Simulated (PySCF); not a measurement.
Isomers of C4H6. All species are isolated molecules in the gas phase. One relaxed conformer stands for each flexible species; it need not be the lowest. Strings in code marks are SMILES.

The dipole moment from two functionals at the same geometries (B3LYP-D3(BJ)/def2-TZVP), both in PySCF: PBE-D3(BJ)/def2-TZVP and B3LYP-D3(BJ)/def2-TZVP. B3LYP has the VWN-RPA correlation part, as in Gaussian. 

| species | PBE-D3(BJ)/def2-TZVP (D) | B3LYP-D3(BJ)/def2-TZVP (D) |
|---|---|---|
| `C1=CCC1` | 0.19 | 0.15 |
| `CC#CC` | 0.00 | 0.00 |
| `CC=C=C` | 0.46 | 0.45 |
| `C1C(=C)C1` | 0.46 | 0.45 |

Over these rows, drawn at random from the members with no instability found under either functional, PBE minus B3LYP-D3(BJ): mean +0.01 D, from 0.00 D to +0.04 D.
